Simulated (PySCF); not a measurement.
# C2H6N− (SMILES C[N-]C), step by step, part 2 of 4

PySCF 2.14.0. Earlier steps stand in the parts before.

## 4. A reaction path at HF-D3(0)/SBKJC (density fitting with cc-pvtz-jkfit, core potential, path step 0.2 bohr*amu^0.5) (run 3)

Input file input.xyz:

```xyz
9
C2H6N
C     -0.329487     0.961032    -0.815269
N      0.090850    -0.619429    -0.716434
C      0.379230    -0.958235     0.679937
H     -1.274894     1.066980    -1.350865
H      0.691469     0.349799    -1.202362
H     -0.362479     1.445670     0.168447
H     -0.518570    -0.894563     1.324847
H      0.753893    -1.989587     0.737400
H      1.143980    -0.316892     1.170503
```

Input file job.py:

```python
# C[N-]C
import numpy
from pyscf import gto, scf
from pyscf.hessian import thermo

molecule = gto.Mole()
molecule.atom = 'input.xyz'
molecule.verbose = 3
molecule.spin = 0
molecule.basis = 'sbkjc'
molecule.max_memory = 1860
molecule.ecp = {'C': 'sbkjc', 'N': 'sbkjc'}
molecule.charge = -1
molecule.build()

hf = scf.RHF(molecule)
hf = hf.density_fit(auxbasis='cc-pvtz-jkfit')
hf.disp = 'd3zero'
hf.kernel()
modes = thermo.harmonic_analysis(molecule, hf.Hessian().kernel())
print('lowest modes (1/cm)', numpy.round(modes['freq_wavenumber'][:3], 1))
w = numpy.sqrt(molecule.atom_mass_list(isotope_avg=True))[:, None]
mode = modes['norm_mode'][0] * w
mode /= numpy.linalg.norm(mode)
scanner = hf.nuc_grad_method().as_scanner()
x_ts, e_ts, ds = molecule.atom_coords() * w, hf.e_tot, 0.2  # mass-weighted, bohr amu^1/2
path = []
for sign in (1, -1):
    x, e_old = x_ts + sign * ds * mode, e_ts
    for k in range(1, 13):
        e, g = scanner(molecule.set_geom_(x / w, unit='bohr', inplace=False))
        if e > e_old:
            break
        path.append((sign * k * ds, e, x / w, g))
        d1 = -g / w / numpy.linalg.norm(g / w)
        g2 = scanner(molecule.set_geom_((x + 0.5 * ds * d1) / w, unit='bohr', inplace=False))[1] / w  # midpoint rule
        x, e_old = x - ds * g2 / numpy.linalg.norm(g2), e
path.sort(key=lambda p: p[0])
print('s (bohr amu^1/2)   E - E(TS) (kcal/mol)')
for s, e, x, g in path:
    print('%7.2f %10.3f' % (s, (e - e_ts) * 627.5095))
for s, e, x, g in (path[0], path[-1]):
    print('end at s = %.2f' % s)
    print(molecule.set_geom_(x, unit='bohr', inplace=False).tostring())
```

Launch:

```
$ OMP_NUM_THREADS=1 python job.py
```

Log:

```text
converged SCF energy = -23.8607737990027

WARN: DFTD3 does not support analytical Hessian, using finite difference

WARN: Mole.unit (angstrom) is changed to Bohr

lowest modes (1/cm) [  0. +1968.3j 192.7   +0.j  305.9   +0.j ]

WARN: Mole.unit (angstrom) is changed to bohr

converged SCF energy = -23.863615178605
--------------- DFRHF_Scanner gradients ---------------
         x                y                z
0 C    -0.0082425640     0.0133353909    -0.0014239795
1 N     0.0076143307     0.0155735893    -0.0055812065
2 C     0.0030106651    -0.0006079620    -0.0004912382
[... 5 lines of this table left out ...]
8 H    -0.0004752097     0.0000112743    -0.0003770246
----------------------------------------------

WARN: Mole.unit (angstrom) is changed to bohr

converged SCF energy = -23.8669828839886
--------------- DFRHF_Scanner gradients ---------------
         x                y                z
0 C    -0.0124466921     0.0205069176    -0.0018724740
1 N     0.0109576108     0.0202305795    -0.0076212352
2 C     0.0041409979    -0.0006975746    -0.0007548673
[... 5 lines of this table left out ...]
8 H    -0.0006502060     0.0000417967    -0.0005385498
----------------------------------------------

WARN: Mole.unit (angstrom) is changed to bohr

converged SCF energy = -23.8713763075258
--------------- DFRHF_Scanner gradients ---------------
         x                y                z
0 C    -0.0144792598     0.0266409870    -0.0028595134
1 N     0.0140765392     0.0233228494    -0.0093765924
2 C     0.0052198415    -0.0008171273    -0.0010770757
[... 5 lines of this table left out ...]
8 H    -0.0008019761     0.0000678834    -0.0006782893
----------------------------------------------

WARN: Mole.unit (angstrom) is changed to bohr

converged SCF energy = -23.876555373596
--------------- DFRHF_Scanner gradients ---------------
         x                y                z
0 C    -0.0167675477     0.0327702419    -0.0035186098
1 N     0.0166601205     0.0240538816    -0.0103807891
2 C     0.0058950577    -0.0008209370    -0.0014202746
[... 5 lines of this table left out ...]
8 H    -0.0008822961     0.0001334983    -0.0007640973
----------------------------------------------

WARN: Mole.unit (angstrom) is changed to bohr

converged SCF energy = -23.8822998585096
--------------- DFRHF_Scanner gradients ---------------
         x                y                z
0 C    -0.0186028319     0.0381677404    -0.0039451579
1 N     0.0187562937     0.0231527620    -0.0109274803
2 C     0.0063902663    -0.0008233628    -0.0017586872
[... 5 lines of this table left out ...]
8 H    -0.0009407240     0.0001883748    -0.0008208240
----------------------------------------------

WARN: Mole.unit (angstrom) is changed to bohr

converged SCF energy = -23.8884019569596
--------------- DFRHF_Scanner gradients ---------------
         x                y                z
0 C    -0.0200866732     0.0430021657    -0.0042668229
1 N     0.0204203033     0.0208113144    -0.0109390005
2 C     0.0066329474    -0.0008155388    -0.0021831452
[... 5 lines of this table left out ...]
8 H    -0.0009256376     0.0002848420    -0.0008181089
----------------------------------------------

WARN: Mole.unit (angstrom) is changed to bohr

converged SCF energy = -23.8946910503141
--------------- DFRHF_Scanner gradients ---------------
         x                y                z
0 C    -0.0217299283     0.0469954749    -0.0041165170
1 N     0.0216215254     0.0175139873    -0.0106351750
2 C     0.0067212810    -0.0008096090    -0.0025358994
[... 5 lines of this table left out ...]
8 H    -0.0009227412     0.0003486584    -0.0008022419
----------------------------------------------

WARN: Mole.unit (angstrom) is changed to bohr

converged SCF energy = -23.9010098784611
--------------- DFRHF_Scanner gradients ---------------
         x                y                z
0 C    -0.0233447400     0.0503059070    -0.0036979858
1 N     0.0224580935     0.0133890788    -0.0099508494
2 C     0.0066309026    -0.0008264945    -0.0029996565
[... 5 lines of this table left out ...]
8 H    -0.0008418635     0.0004592886    -0.0007230566
----------------------------------------------

WARN: Mole.unit (angstrom) is changed to bohr

converged SCF energy = -23.9072415297569
--------------- DFRHF_Scanner gradients ---------------
         x                y                z
0 C    -0.0246222920     0.0525235611    -0.0031001972
1 N     0.0229281261     0.0090323281    -0.0091636709
2 C     0.0064566382    -0.0008460221    -0.0033328999
[... 5 lines of this table left out ...]
8 H    -0.0008105572     0.0005139196    -0.0006565885
----------------------------------------------

WARN: Mole.unit (angstrom) is changed to bohr

converged SCF energy = -23.9132718725644
--------------- DFRHF_Scanner gradients ---------------
         x                y                z
0 C    -0.0265769714     0.0540293464    -0.0018808854
1 N     0.0231182177     0.0042960672    -0.0081330663
2 C     0.0061455115    -0.0008934702    -0.0037828083
[... 5 lines of this table left out ...]
8 H    -0.0006996698     0.0006193625    -0.0005262939
----------------------------------------------

WARN: Mole.unit (angstrom) is changed to bohr

converged SCF energy = -23.9190336682877
[... 9 lines left out ...]
WARN: Mole.unit (angstrom) is changed to bohr
[... 1 line left out ...]
converged SCF energy = -23.9244401972429
[... 9 lines left out ...]
WARN: Mole.unit (angstrom) is changed to bohr
[... 1 line left out ...]
converged SCF energy = -23.9294692220487
[... 9 lines left out ...]
WARN: Mole.unit (angstrom) is changed to bohr
[... 1 line left out ...]
converged SCF energy = -23.9340502415864
[... 9 lines left out ...]
WARN: Mole.unit (angstrom) is changed to bohr
[... 1 line left out ...]
converged SCF energy = -23.9382001830306
[... 9 lines left out ...]
WARN: Mole.unit (angstrom) is changed to bohr
[... 1 line left out ...]
converged SCF energy = -23.9418585076754
[... 9 lines left out ...]
WARN: Mole.unit (angstrom) is changed to bohr
[... 1 line left out ...]
converged SCF energy = -23.945072744951
[... 9 lines left out ...]
WARN: Mole.unit (angstrom) is changed to bohr
[... 1 line left out ...]
converged SCF energy = -23.9477906591149
[... 9 lines left out ...]
WARN: Mole.unit (angstrom) is changed to bohr
[... 1 line left out ...]
converged SCF energy = -23.9500422834828
[... 9 lines left out ...]
WARN: Mole.unit (angstrom) is changed to bohr
[... 1 line left out ...]
converged SCF energy = -23.9518109057794
[... 9 lines left out ...]
WARN: Mole.unit (angstrom) is changed to bohr
[... 1 line left out ...]
converged SCF energy = -23.9520535981748
[... 9 lines left out ...]
WARN: Mole.unit (angstrom) is changed to bohr
[... 1 line left out ...]
converged SCF energy = -23.9537657013448
[... 9 lines left out ...]
WARN: Mole.unit (angstrom) is changed to bohr
[... 1 line left out ...]
converged SCF energy = -23.9513459486199
[... 9 lines left out ...]
WARN: Mole.unit (angstrom) is changed to bohr
[... 1 line left out ...]
converged SCF energy = -23.8636104022148
[... 9 lines left out ...]
WARN: Mole.unit (angstrom) is changed to bohr
[... 1 line left out ...]
converged SCF energy = -23.8669382351022
[... 9 lines left out ...]
WARN: Mole.unit (angstrom) is changed to bohr
[... 1 line left out ...]
converged SCF energy = -23.8712290512486
[... 9 lines left out ...]
WARN: Mole.unit (angstrom) is changed to bohr
[... 1 line left out ...]
converged SCF energy = -23.8761935643483
[... 9 lines left out ...]
WARN: Mole.unit (angstrom) is changed to bohr
[... 1 line left out ...]
converged SCF energy = -23.8815770860667
[... 9 lines left out ...]
WARN: Mole.unit (angstrom) is changed to bohr
[... 1 line left out ...]
converged SCF energy = -23.887134081153
[... 9 lines left out ...]
WARN: Mole.unit (angstrom) is changed to bohr

converged SCF energy = -23.8927289946026
--------------- DFRHF_Scanner gradients ---------------
         x                y                z
0 C     0.0177734087    -0.0133536351     0.0021194571
1 N    -0.0009435314    -0.0447448176     0.0020054097
2 C    -0.0060101185     0.0043346996     0.0013665736
[... 5 lines of this table left out ...]
8 H     0.0009307143    -0.0004442307     0.0003514281
----------------------------------------------

WARN: Mole.unit (angstrom) is changed to bohr

converged SCF energy = -23.8982146234561
--------------- DFRHF_Scanner gradients ---------------
         x                y                z
0 C     0.0161890747    -0.0106909336     0.0022217769
1 N     0.0010487824    -0.0458879413     0.0003007270
2 C    -0.0054756712     0.0045692684     0.0014881485
[... 5 lines of this table left out ...]
8 H     0.0008892422    -0.0005266146     0.0002268736
----------------------------------------------

WARN: Mole.unit (angstrom) is changed to bohr

converged SCF energy = -23.9035023645973
--------------- DFRHF_Scanner gradients ---------------
         x                y                z
0 C     0.0141159517    -0.0078562558     0.0022800667
1 N    -0.0003945729    -0.0479207030     0.0005861675
2 C    -0.0048645028     0.0045636696     0.0014454813
[... 5 lines of this table left out ...]
8 H     0.0009388549    -0.0004964728     0.0001225590
----------------------------------------------

WARN: Mole.unit (angstrom) is changed to bohr

converged SCF energy = -23.9085038027065
--------------- DFRHF_Scanner gradients ---------------
         x                y                z
0 C     0.0120245472    -0.0050733767     0.0022697726
1 N     0.0003115124    -0.0480113281    -0.0006363886
2 C    -0.0039591143     0.0044836841     0.0015142533
[... 5 lines of this table left out ...]
8 H     0.0008811845    -0.0005344277    -0.0000343305
----------------------------------------------

WARN: Mole.unit (angstrom) is changed to bohr

converged SCF energy = -23.913160088686
--------------- DFRHF_Scanner gradients ---------------
         x                y                z
0 C     0.0097680158    -0.0024470012     0.0022559571
1 N    -0.0011821516    -0.0480033895    -0.0006050471
2 C    -0.0030932229     0.0041410251     0.0014784471
[... 5 lines of this table left out ...]
8 H     0.0009279719    -0.0004430605    -0.0001484679
----------------------------------------------

WARN: Mole.unit (angstrom) is changed to bohr

converged SCF energy = -23.9174122268514
--------------- DFRHF_Scanner gradients ---------------
         x                y                z
0 C     0.0076194464    -0.0000318172     0.0021812204
1 N    -0.0017507014    -0.0468040212    -0.0013295989
2 C    -0.0020001338     0.0037601022     0.0015271156
[... 5 lines of this table left out ...]
8 H     0.0008610451    -0.0004310543    -0.0003218353
----------------------------------------------

WARN: Mole.unit (angstrom) is changed to bohr

converged SCF energy = -23.9212390548634
--------------- DFRHF_Scanner gradients ---------------
         x                y                z
0 C     0.0054631793     0.0021209090     0.0021655617
1 N    -0.0020595408    -0.0445098013    -0.0021307000
2 C    -0.0010258022     0.0031318854     0.0015426999
[... 5 lines of this table left out ...]
8 H     0.0009011999    -0.0002843296    -0.0004315190
----------------------------------------------

WARN: Mole.unit (angstrom) is changed to bohr

converged SCF energy = -23.9245918339631
--------------- DFRHF_Scanner gradients ---------------
         x                y                z
0 C     0.0035865449     0.0038853658     0.0020708462
1 N    -0.0043290504    -0.0420136872    -0.0020119672
2 C     0.0000344609     0.0025191512     0.0016007586
[... 5 lines of this table left out ...]
8 H     0.0008239671    -0.0002303659    -0.0006096857
----------------------------------------------

WARN: Mole.unit (angstrom) is changed to bohr

converged SCF energy = -23.9274833087512
--------------- DFRHF_Scanner gradients ---------------
         x                y                z
0 C     0.0017078639     0.0054687505     0.0021490438
1 N    -0.0003322094    -0.0373246851    -0.0052380197
2 C     0.0010362991     0.0017093379     0.0017206825
[... 5 lines of this table left out ...]
8 H     0.0008450992    -0.0000499286    -0.0006943735
----------------------------------------------

WARN: Mole.unit (angstrom) is changed to bohr

converged SCF energy = -23.9298497131898
--------------- DFRHF_Scanner gradients ---------------
         x                y                z
0 C     0.0005152641     0.0062725026     0.0020057419
1 N    -0.0090650642    -0.0342195355    -0.0012765271
2 C     0.0015669116     0.0010351913     0.0017742943
[... 5 lines of this table left out ...]
8 H     0.0007747426     0.0000364501    -0.0008573722
----------------------------------------------

WARN: Mole.unit (angstrom) is changed to bohr

converged SCF energy = -23.9309696322555
--------------- DFRHF_Scanner gradients ---------------
         x                y                z
0 C    -0.0012299583     0.0077132548     0.0025217417
1 N     0.0226984815    -0.0266341894    -0.0204851268
2 C     0.0034365766     0.0002016129     0.0022128248
[... 5 lines of this table left out ...]
8 H     0.0006510465     0.0001103907    -0.0009010438
----------------------------------------------

WARN: Mole.unit (angstrom) is changed to bohr

converged SCF energy = -23.9323831650568
--------------- DFRHF_Scanner gradients ---------------
         x                y                z
0 C    -0.0008892317     0.0068425334     0.0019987625
1 N    -0.0177965753    -0.0267877209     0.0032703460
2 C     0.0016863785     0.0000655741     0.0018459384
[... 5 lines of this table left out ...]
8 H     0.0008299723     0.0003193770    -0.0009109841
----------------------------------------------

WARN: Mole.unit (angstrom) is changed to bohr

converged SCF energy = -23.9208502205097
--------------- DFRHF_Scanner gradients ---------------
         x                y                z
0 C    -0.0028203142     0.0096707097     0.0034832005
1 N     0.1221134158    -0.0208512950    -0.0807490805
2 C     0.0071846895    -0.0007796974     0.0035714236
[... 5 lines of this table left out ...]
8 H    -0.0000466450    -0.0002912065    -0.0011694232
----------------------------------------------
s (bohr amu^1/2)   E - E(TS) (kcal/mol)
  -1.80    -44.049
  -1.60    -41.861
  -1.40    -37.943
[... 16 lines of this table left out ...]
   2.20    -57.279
end at s = -1.80

WARN: Mole.unit (angstrom) is changed to bohr

C          -0.34990011        0.97323449       -0.81883209
N           0.09864361       -0.55522178       -0.71851071
C           0.38454576       -0.96348712        0.67727267
[... 5 lines of this table left out ...]
H           1.12508959       -0.31138183        1.17266552
end at s = 2.20

WARN: Mole.unit (angstrom) is changed to bohr

C          -0.27172591        0.87177564       -0.82128119
N           0.05532244       -0.61438793       -0.70537003
C           0.36937135       -0.95500588        0.68692331
[... 5 lines of this table left out ...]
H           1.16144903       -0.33299910        1.17665517
```

Run time: 79 s. Hardware: 1 thread of Intel Xeon at 2.50GHz (Skylake/Cascade Lake), shared host; peak memory 0.22 GiB.

Step by step:

```
step  energy from the first frame kept (eV)  largest force (eV/Å)
   0                                 0.0000                2.0851
   1                                 0.0949                1.9382
   2                                 0.2648                2.2939
   3                                 0.4846                2.4694
   4                                 0.7474                2.5050
   5                                 1.0406                2.7216
   6                                 1.3440                2.7055
   7                                 1.6256                2.3057
   8                                 1.8329                1.3621
   9                                 1.8328                1.3734
  10                                 1.6216                2.3817
  11                                 1.3244                2.9319
  12                                 0.9872                3.1016
  13                                 0.6457                2.9919
  14                                 0.3248                3.1240
  15                                 0.0408                3.0717
  16                                -0.1968                2.8306
  17                                -0.3838                2.4069
  18                                -0.5190                1.8143
  19                                -0.5737                1.7486
```

## 5. The energy at HF-D3(0)/SBKJC (density fitting with cc-pvtz-jkfit, core potential) (run 4)

Input file mol.xyz:

```xyz
9

C     -0.215500     0.815400    -0.773200
N      0.473300    -0.400500    -0.660100
C      0.310000    -0.895300     0.641500
H     -1.330600     0.752000    -0.567800
H     -0.118500     1.248200    -1.781900
H      0.125500     1.624700    -0.053300
H     -0.767300    -1.081600     0.948500
H      0.834500    -1.854000     0.783400
H      0.688700    -0.208900     1.463000
```

Input file job.py:

```python
from pyscf import gto, scf

mol = gto.M(
    atom='mol.xyz',
    verbose=3,
    max_memory=1860,
    charge=-1,
    basis='sbkjc',
    ecp={'C': 'sbkjc', 'N': 'sbkjc'},
)

mf = scf.RHF(mol)
mf = mf.density_fit(auxbasis='cc-pvtz-jkfit')
mf.disp = 'd3zero'
mf.kernel()

energy = mf.e_tot
print('E(%s) = %.9f' % ('HF', energy))
```

Launch:

```
$ OMP_NUM_THREADS=1 python job.py
```

Log:

```text
converged SCF energy = -23.9593821154512
E(HF) = -23.959382115
```

It took 2.3 s on 1 thread of Intel Xeon at 2.50GHz (Skylake/Cascade Lake), shared host; peak memory 0.13 GiB.

[end of part 2 of 4]
